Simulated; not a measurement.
Relaxed structures of CH2OS2, closed shell (PBE0-D4/def2-TZVP; forces vanish, vibrations not checked; lower isomers may exist, and structures with a doubtful reference or unclear bonds are left out; Å). Computed with an electronic-structure code (basis: def2-TZVPP); correlated methods freeze the cores.

Question: Rank them by CCSD(T) energy, lowest first, and give each one's height above the lowest. Links in brackets join atoms within 1.22 times the sum of their covalent radii (1.1 for two metals). (To be estimated.)
A.
CH₂OS₂ ([O][SH][C][SH])
```
6
angstrom
O 1.4970 1.7147 0.0687
C -0.2304 -0.3697 -0.3095
S 1.2983 0.3746 -0.5197
S -1.4036 0.6496 0.2167
H 1.8339 -0.5880 0.2986
H -0.7025 1.8046 0.4695
```
B.
CH₂OS₂ ([OH][C]([S])[SH])
```
6
angstrom
O -0.5454 -1.4565 -0.2275
C -0.2310 -0.1707 -0.0833
S 1.2808 0.4208 -0.2000
S -1.6929 0.7229 0.2419
H 0.2824 -1.9272 -0.4065
H -1.0687 1.9054 0.3296
```
C.
CH₂OS₂ ([O][C]([SH])[SH])
```
6
angstrom
O -0.4469 -1.6169 -0.0741
C -0.2777 -0.4381 -0.0079
S 1.3104 0.3608 -0.0779
S -1.6452 0.6788 0.1739
H 1.9818 -0.7957 -0.2081
H -0.9224 1.8111 0.1942
```

Answer: Computed: C (0.0 kJ/mol), B (14.6 kJ/mol), A (342.5 kJ/mol). Heights count from the lowest.

T1 diagnostic: at most 0.025.

For scale, one of the runs: CCSD(T)/def2-TZVPP, 174 basis functions, launched by `dft run in.yaml --threads 2 --pin off --events-out ev --progress --plain --max-ram 4352MiB`. Hardware: 2 CPU threads of an Arm Neoverse V1, shared host. Wall time 55 s; peak host memory 1.5 GiB.
